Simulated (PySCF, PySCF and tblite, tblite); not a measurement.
# C₄H₈O: conformers and averaged spectra

Aim: find the conformers of C₄H₈O (`CC(C)C=O`), weigh them, and average their properties.

Programs: PySCF 2.14.0 with density-fitted response routines of our own, and tblite 0.8.0. All values are computed, except where a source is named. Atoms count from 0 throughout.

## 1. The starting structure

13 atoms, charge 0, multiplicity 1; geometry from: MMFF94s geometry.

Bonds of the start (Å): C0–C1 1.53, C0–H5 1.10, C0–H6 1.10, C0–H7 1.09, C1–C2 1.51, C1–C3 1.52, C1–H8 1.11, C2–H10 1.10, C2–H11 1.10, C2–H9 1.10, C3–H12 1.10, C3–O4 1.22.

## 2. GFN2-xTB relaxation, conformer 1

Job settings and geometry (Å):

```
{"job": {"xc": "GFN2-xTB", "basis": "xTB", "kind": "relax"}, "charge": 0, "multiplicity": 1}
C      0.852700    -1.030600    -0.472100
C      0.118500     0.054400     0.320500
C     -1.378500    -0.071000     0.174700
C      0.629500     1.419500    -0.111500
O     -0.087600     2.341200    -0.448700
H      0.524900    -2.028100    -0.156300
H      0.640800    -0.925400    -1.547000
H      1.935100    -0.951500    -0.331800
H      0.385500    -0.063600     1.391300
H     -1.694800     0.062500    -0.869000
H     -1.905600     0.695700     0.761200
H     -1.744400    -1.050700     0.510200
H      1.719600     1.548100    -0.035300
```

The run is started by

```
$ OMP_NUM_THREADS=1 python ens_run.py task.json out
```

One launch serves the whole session.

The program printed:

```text
step      E/eV     max force
  0    -454.00666    1.519
  1    -454.02402    1.900
  2    -454.04456    0.292
  3    -454.04738    0.160
  4    -454.04990    0.121
  5    -454.05055    0.105
  6    -454.05130    0.072
  7    -454.05174    0.054
  8    -454.05200    0.033
  9    -454.05200    0.033
 10    -454.05206    0.029
 11    -454.05216    0.029
 12    -454.05220    0.045
 13    -454.05227    0.021
 14    -454.05235    0.022
 15    -454.05244    0.034
 16    -454.05254    0.036
 17    -454.05263    0.026
 18    -454.05269    0.019
 19    -454.05273    0.018
 20    -454.05276    0.021
 21    -454.05279    0.013
 22    -454.05281    0.010
 23    -454.05282    0.013
 24    -454.05284    0.019
 25    -454.05286    0.017
 26    -454.05288    0.012
 27    -454.05290    0.013
 28    -454.05293    0.019
 29    -454.05296    0.027
 30    -454.05301    0.026
 31    -454.05306    0.017
 32    -454.05311    0.017
 33    -454.05315    0.017
 34    -454.05318    0.021
 35    -454.05322    0.015
 36    -454.05325    0.014
 37    -454.05328    0.013
 38    -454.05330    0.016
 39    -454.05331    0.011
 40    -454.05333    0.010
 41    -454.05334    0.013
 42    -454.05337    0.016
 43    -454.05339    0.015
 44    -454.05341    0.009
 45    -454.05342    0.009
 46    -454.05343    0.010
 47    -454.05344    0.011
 48    -454.05344    0.005
 49    -454.05345    0.004
 50    -454.05345    0.005
 51    -454.05345    0.005
 52    -454.05346    0.003
```

Hardware: 1 thread of Arm Neoverse V1, shared host.

Gain 0.047 eV; displacement 0.04 Å root mean square.

GFN2-xTB relaxation, conformer 2:

Job settings and geometry (Å):

```
{"job": {"xc": "GFN2-xTB", "basis": "xTB", "kind": "relax"}, "charge": 0, "multiplicity": 1}
C     -0.798400    -1.142500    -0.067000
C     -0.005600     0.107700    -0.428200
C      1.383900     0.073700     0.237900
C     -0.750400     1.338700     0.036800
O     -1.137000     2.210400    -0.709500
H     -0.960600    -1.228200     1.013300
H     -1.797800    -1.100300    -0.534600
H     -0.294700    -2.040500    -0.411700
H      0.120200     0.160900    -1.505500
H      1.294900     0.028900     1.331100
H      1.937000     0.980000    -0.017400
H      1.948100    -0.791900    -0.103800
H     -0.944000     1.403700     1.140800
```

The program printed:

```text
step      E/eV     max force
  0    -454.03054    1.006
  1    -454.04496    1.276
  2    -454.05519    0.197
  3    -454.05737    0.160
  4    -454.05927    0.113
  5    -454.05995    0.107
  6    -454.06057    0.088
  7    -454.06116    0.071
  8    -454.06163    0.053
  9    -454.06199    0.059
 10    -454.06237    0.070
 11    -454.06280    0.064
 12    -454.06315    0.038
 13    -454.06315    0.038
 14    -454.06326    0.031
 15    -454.06343    0.023
 16    -454.06349    0.022
 17    -454.06353    0.023
 18    -454.06358    0.024
 19    -454.06362    0.019
 20    -454.06366    0.013
 21    -454.06367    0.014
 22    -454.06370    0.017
 23    -454.06373    0.017
 24    -454.06376    0.016
 25    -454.06378    0.012
 26    -454.06380    0.011
 27    -454.06381    0.010
 28    -454.06383    0.010
 29    -454.06384    0.009
 30    -454.06385    0.011
 31    -454.06386    0.010
 32    -454.06387    0.011
 33    -454.06388    0.007
 34    -454.06389    0.008
 35    -454.06390    0.010
 36    -454.06392    0.011
 37    -454.06394    0.013
 38    -454.06396    0.013
 39    -454.06398    0.014
 40    -454.06400    0.013
 41    -454.06401    0.008
 42    -454.06402    0.005
 43    -454.06402    0.004
```

Hardware: 1 thread of Arm Neoverse V1, shared host.

Relaxing gained 0.033 eV and moved the atoms by 0.03 Å on average (rms).

## 3. DFT optimisation, start 1: PBE0-D3(BJ)/def2-SVP

Job settings and geometry (Å):

```
{"job": {"kind": "geom", "xc": "PBE0", "basis": "def2-SVP", "d3": "d3bj", "grid": 1, "maxiter": 40}, "charge": 0, "multiplicity": 1}
C      0.857751    -1.024213    -0.476154
C      0.113899     0.048191     0.322596
C     -1.397867    -0.067786     0.162692
C      0.605942     1.414105    -0.081803
O     -0.079130     2.349786    -0.380678
H      0.565905    -2.014029    -0.134193
H      0.615820    -0.940831    -1.533379
H      1.934113    -0.921045    -0.357233
H      0.380611    -0.064080     1.382227
H     -1.670685     0.032629    -0.885117
H     -1.895292     0.722584     0.718769
H     -1.748561    -1.030394     0.526119
H      1.713106     1.495569    -0.077635
```

The program printed:

```text
step      E/eV     max force
  0     -6313.61371   0.7784
  1     -6313.64644   0.1646
  2     -6313.64706   0.0112
```

Wall time 12 s (1 thread of Arm Neoverse V1, shared host); peak memory 0.44 GiB.

Gain 0.033 eV; displacement 0.02 Å root mean square.

## 4. DFT optimisation, start 2: PBE0-D3(BJ)/def2-SVP

Job settings and geometry (Å):

```
{"job": {"kind": "geom", "xc": "PBE0", "basis": "def2-SVP", "d3": "d3bj", "grid": 1, "maxiter": 40}, "charge": 0, "multiplicity": 1}
C     -0.810582    -1.135707    -0.067391
C     -0.000757     0.108822    -0.434768
C      1.373269     0.082589     0.236780
C     -0.746818     1.330229     0.030917
O     -1.144781     2.217559    -0.668307
H     -0.958828    -1.189417     1.009224
H     -1.784358    -1.116263    -0.551122
H     -0.282530    -2.030335    -0.388228
H      0.119878     0.163825    -1.520648
H      1.267421     0.052255     1.319245
H      1.947938     0.966094    -0.030950
H      1.925366    -0.798583    -0.080724
H     -0.909606     1.349420     1.128243
```

The program printed:

```text
step      E/eV     max force
  0     -6313.55350   0.6302
  1     -6313.58609   0.1504
  2     -6313.58675   0.0159
```

It took 12 s on 1 thread of Arm Neoverse V1, shared host; peak memory 0.44 GiB.

Gain 0.033 eV; displacement 0.03 Å root mean square.

## 5. Shieldings, conformer 1: WP04/pcSseg-1 in chloroform

Job settings and geometry (Å):

```
{"job": {"xc": "WP04", "basis": "pcSseg-1", "solvent": "chloroform", "kind": "nmr", "pop": true}, "charge": 0, "multiplicity": 1}
C      0.863802    -1.028295    -0.476093
C      0.104170     0.044210     0.303177
C     -1.404096    -0.059773     0.164930
C      0.609730     1.415717    -0.076096
O     -0.083532     2.352613    -0.366549
H      0.589470    -2.032706    -0.122837
H      0.627099    -0.974307    -1.550579
H      1.954114    -0.920209    -0.364181
H      0.385801    -0.061404     1.371004
H     -1.704104     0.042679    -0.889489
H     -1.909662     0.739068     0.725364
H     -1.766528    -1.031398     0.531990
H      1.729347     1.514290    -0.064429
```

The program printed:

```text
coarse grid: 10392 points
cycle   1  E = -237.7255908836  dE =  4.143e-01  |g| = 1.085e+00  |ddm| = 3.051e+00
cycle   2  E = -237.0141122150  dE =  7.115e-01  |g| = 2.125e+00  |ddm| = 2.699e+00
cycle   3  E = -237.9279870702  dE = -9.139e-01  |g| = 3.187e-01  |ddm| = 2.227e+00
cycle   4  E = -237.9494049416  dE = -2.142e-02  |g| = 1.055e-01  |ddm| = 2.989e-01
cycle   5  E = -237.9520420631  dE = -2.637e-03  |g| = 2.106e-02  |ddm| = 8.850e-02
cycle   6  E = -237.9521378043  dE = -9.574e-05  |g| = 6.540e-03  |ddm| = 2.003e-02
cycle   7  E = -237.9521469298  dE = -9.126e-06  |g| = 1.266e-03  |ddm| = 5.860e-03
final grid: 99016 points
cycle   8  E = -238.0125057148  dE = -3.366e-05  |g| = 1.114e-02  |ddm| = 2.593e-02
cycle   9  E = -238.0124337231  dE =  7.199e-05  |g| = 2.229e-02  |ddm| = 2.173e-02
cycle  10  E = -238.0125303609  dE = -9.664e-05  |g| = 2.971e-03  |ddm| = 1.537e-02
cycle  11  E = -238.0125321993  dE = -1.838e-06  |g| = 1.756e-04  |ddm| = 1.931e-03
cycle  12  E = -238.0125322046  dE = -5.285e-09  |g| = 1.037e-04  |ddm| = 2.630e-04
cycle  13  E = -238.0125322071  dE = -2.497e-09  |g| = 1.696e-05  |ddm| = 8.520e-05
cycle  14  E = -238.0125322071  dE = -5.139e-11  |g| = 5.494e-06  |ddm| = 1.321e-05
converged SCF energy = -238.0125322071

GIAO shielding tensors (ppm)
atom      isotropic    diamagn.    paramagn.     s11        s22        s33       span
  0 C      154.611     248.832     -94.221    142.318    150.165    171.349     29.032
  1 C      125.380     251.699    -126.320     99.958    126.385    149.796     49.837
  2 C      155.908     248.178     -92.270    147.043    151.660    169.021     21.978
  3 C      -40.727     250.654    -291.381   -140.124    -55.842     73.786    213.910
  4 O     -290.679     402.907    -693.586   -830.991   -405.203    364.156   1195.148
  5 H       30.259      30.303      -0.045     26.685     28.582     35.510      8.825
  6 H       30.775      30.929      -0.154     27.025     29.212     36.087      9.062
  7 H       29.943      30.143      -0.201     26.378     27.521     35.928      9.550
  8 H       29.388      31.853      -2.465     25.292     29.125     33.746      8.454
  9 H       30.764      31.209      -0.445     27.854     28.564     35.873      8.019
 10 H       30.093      30.356      -0.263     26.378     27.894     36.008      9.631
 11 H       30.675      30.367       0.308     26.743     29.127     36.154      9.411
 12 H       22.144      28.827      -6.683     19.949     20.730     25.752      5.803
```

Wall time 11 s (1 thread of Arm Neoverse V1, shared host); peak memory 0.64 GiB.

This run: HOMO -8.57 eV, LUMO -2.89 eV; dipole 3.46 D.

## 6. Single-point energy, conformer 1: PBE0/def2-TZVP in chloroform

Changed since step 5:

```diff
@@ -1,2 +1,2 @@
-{"job": {"xc": "WP04", "basis": "pcSseg-1", "solvent": "chloroform", "kind": "nmr", "pop": true}, "charge": 0, "multiplicity": 1}
+{"job": {"xc": "PBE0", "basis": "def2-TZVP", "solvent": "chloroform", "kind": "sp"}, "charge": 0, "multiplicity": 1}
 C      0.863802    -1.028295    -0.476093
```

The program printed:

```text
coarse grid: 10392 points
cycle   1  E = -232.1685892312  dE =  4.460e-01  |g| = 7.630e-01  |ddm| = 2.485e+00
cycle   2  E = -231.8800353807  dE =  2.886e-01  |g| = 1.455e+00  |ddm| = 3.138e+00
cycle   3  E = -232.2801607679  dE = -4.001e-01  |g| = 1.388e-01  |ddm| = 2.545e+00
cycle   4  E = -232.2842433326  dE = -4.083e-03  |g| = 5.254e-02  |ddm| = 1.217e-01
cycle   5  E = -232.2848791632  dE = -6.358e-04  |g| = 8.337e-03  |ddm| = 4.092e-02
cycle   6  E = -232.2848930317  dE = -1.387e-05  |g| = 2.791e-03  |ddm| = 5.831e-03
cycle   7  E = -232.2848946145  dE = -1.583e-06  |g| = 6.328e-04  |ddm| = 4.087e-03
final grid: 99016 points
cycle   8  E = -232.2754177624  dE = -4.712e-05  |g| = 1.096e-02  |ddm| = 5.787e-02
cycle   9  E = -232.2753692887  dE =  4.847e-05  |g| = 1.948e-02  |ddm| = 2.173e-02
cycle  10  E = -232.2754411110  dE = -7.182e-05  |g| = 2.061e-03  |ddm| = 1.594e-02
cycle  11  E = -232.2754419690  dE = -8.580e-07  |g| = 2.106e-04  |ddm| = 1.983e-03
cycle  12  E = -232.2754419791  dE = -1.010e-08  |g| = 7.861e-05  |ddm| = 2.303e-04
cycle  13  E = -232.2754419805  dE = -1.376e-09  |g| = 1.802e-05  |ddm| = 7.033e-05
cycle  14  E = -232.2754419806  dE = -7.122e-11  |g| = 3.610e-06  |ddm| = 1.554e-05
converged SCF energy = -232.2754419806
```

Wall time 9 s (1 thread of Arm Neoverse V1, shared host); peak memory 0.84 GiB.

This run: HOMO -7.38 eV, LUMO -0.63 eV; dipole 3.38 D.

## 7. Shieldings, conformer 2: WP04/pcSseg-1 in chloroform

Job settings and geometry (Å):

```
{"job": {"xc": "WP04", "basis": "pcSseg-1", "solvent": "chloroform", "kind": "nmr", "pop": false}, "charge": 0, "multiplicity": 1}
C     -0.814013    -1.140113    -0.071444
C     -0.003068     0.105718    -0.420366
C      1.378190     0.085481     0.231594
C     -0.749857     1.337129     0.031398
O     -1.127061     2.223444    -0.685353
H     -0.980170    -1.214490     1.016140
H     -1.797111    -1.135850    -0.565666
H     -0.279268    -2.048739    -0.387152
H      0.099675     0.193387    -1.514032
H      1.298463     0.058459     1.331156
H      1.970033     0.971135    -0.044158
H      1.938685    -0.808422    -0.081367
H     -0.938886     1.373348     1.141519
```

The program printed:

```text
coarse grid: 10392 points
cycle   1  E = -237.7301695282  dE =  4.020e-01  |g| = 1.075e+00  |ddm| = 3.039e+00
cycle   2  E = -237.0628749531  dE =  6.673e-01  |g| = 2.081e+00  |ddm| = 2.436e+00
cycle   3  E = -237.9258104251  dE = -8.629e-01  |g| = 3.255e-01  |ddm| = 1.973e+00
cycle   4  E = -237.9486647327  dE = -2.285e-02  |g| = 1.004e-01  |ddm| = 2.933e-01
cycle   5  E = -237.9510441636  dE = -2.379e-03  |g| = 2.221e-02  |ddm| = 8.204e-02
cycle   6  E = -237.9511541623  dE = -1.100e-04  |g| = 5.902e-03  |ddm| = 1.972e-02
cycle   7  E = -237.9511613505  dE = -7.188e-06  |g| = 1.043e-03  |ddm| = 4.750e-03
final grid: 99016 points
cycle   8  E = -238.0115637421  dE = -3.379e-05  |g| = 1.064e-02  |ddm| = 2.802e-02
cycle   9  E = -238.0114989418  dE =  6.480e-05  |g| = 2.101e-02  |ddm| = 1.976e-02
cycle  10  E = -238.0115868435  dE = -8.790e-05  |g| = 3.033e-03  |ddm| = 1.370e-02
cycle  11  E = -238.0115887012  dE = -1.858e-06  |g| = 1.943e-04  |ddm| = 1.863e-03
cycle  12  E = -238.0115887080  dE = -6.810e-09  |g| = 1.057e-04  |ddm| = 2.615e-04
cycle  13  E = -238.0115887106  dE = -2.547e-09  |g| = 1.701e-05  |ddm| = 8.375e-05
cycle  14  E = -238.0115887106  dE = -5.929e-11  |g| = 5.158e-06  |ddm| = 1.475e-05
converged SCF energy = -238.0115887106

GIAO shielding tensors (ppm)
atom      isotropic    diamagn.    paramagn.     s11        s22        s33       span
  0 C      154.187     248.666     -94.480    142.319    148.724    171.518     29.199
  1 C      125.017     249.752    -124.735    106.478    118.194    150.377     43.900
  2 C      154.111     248.679     -94.568    141.839    148.930    171.565     29.726
  3 C      -41.666     252.214    -293.880   -141.446    -54.143     70.592    212.038
  4 O     -292.261     401.113    -693.374   -811.968   -398.880    334.063   1146.031
  5 H       30.361      30.935      -0.575     26.937     28.886     35.259      8.322
  6 H       30.483      29.734       0.749     26.399     28.199     36.852     10.453
  7 H       30.378      30.168       0.210     27.014     28.387     35.734      8.720
  8 H       29.550      32.395      -2.845     27.074     28.295     33.281      6.207
  9 H       30.367      30.936      -0.568     26.942     28.901     35.259      8.316
 10 H       30.493      29.751       0.742     26.398     28.223     36.857     10.459
 11 H       30.377      30.174       0.203     27.016     28.375     35.741      8.725
 12 H       22.428      29.646      -7.218     19.557     21.806     25.919      6.362
```

Run time: 8.8 s. Hardware: 1 thread of Arm Neoverse V1, shared host; peak memory 0.76 GiB.

In short: HOMO -8.54 eV, LUMO -2.92 eV; dipole 3.59 D.

## 8. Single-point energy, conformer 2: PBE0/def2-TZVP in chloroform

Changed since step 7:

```diff
@@ -1,2 +1,2 @@
-{"job": {"xc": "WP04", "basis": "pcSseg-1", "solvent": "chloroform", "kind": "nmr", "pop": false}, "charge": 0, "multiplicity": 1}
+{"job": {"xc": "PBE0", "basis": "def2-TZVP", "solvent": "chloroform", "kind": "sp"}, "charge": 0, "multiplicity": 1}
 C     -0.814013    -1.140113    -0.071444
```

The program printed:

```text
coarse grid: 10392 points
cycle   1  E = -232.1711709979  dE =  4.346e-01  |g| = 7.548e-01  |ddm| = 2.476e+00
cycle   2  E = -231.8960808440  dE =  2.751e-01  |g| = 1.432e+00  |ddm| = 2.726e+00
cycle   3  E = -232.2790606783  dE = -3.830e-01  |g| = 1.416e-01  |ddm| = 2.150e+00
cycle   4  E = -232.2834106549  dE = -4.350e-03  |g| = 5.108e-02  |ddm| = 1.258e-01
cycle   5  E = -232.2840127909  dE = -6.021e-04  |g| = 8.474e-03  |ddm| = 3.846e-02
cycle   6  E = -232.2840272703  dE = -1.448e-05  |g| = 2.723e-03  |ddm| = 6.169e-03
cycle   7  E = -232.2840287595  dE = -1.489e-06  |g| = 5.573e-04  |ddm| = 3.923e-03
final grid: 99016 points
cycle   8  E = -232.2746740042  dE = -4.415e-05  |g| = 1.104e-02  |ddm| = 5.827e-02
cycle   9  E = -232.2746228199  dE =  5.118e-05  |g| = 1.981e-02  |ddm| = 1.923e-02
cycle  10  E = -232.2746978693  dE = -7.505e-05  |g| = 2.050e-03  |ddm| = 1.418e-02
cycle  11  E = -232.2746987076  dE = -8.383e-07  |g| = 2.160e-04  |ddm| = 1.827e-03
cycle  12  E = -232.2746987182  dE = -1.065e-08  |g| = 7.816e-05  |ddm| = 2.243e-04
cycle  13  E = -232.2746987196  dE = -1.333e-09  |g| = 1.638e-05  |ddm| = 7.732e-05
cycle  14  E = -232.2746987196  dE = -5.826e-11  |g| = 3.115e-06  |ddm| = 1.575e-05
converged SCF energy = -232.2746987196
```

Run time: 9.1 s. Hardware: 1 thread of Arm Neoverse V1, shared host; peak memory 0.87 GiB.

Key values: HOMO -7.36 eV, LUMO -0.64 eV; dipole 3.48 D.

(Continued in part 2 of 2.)
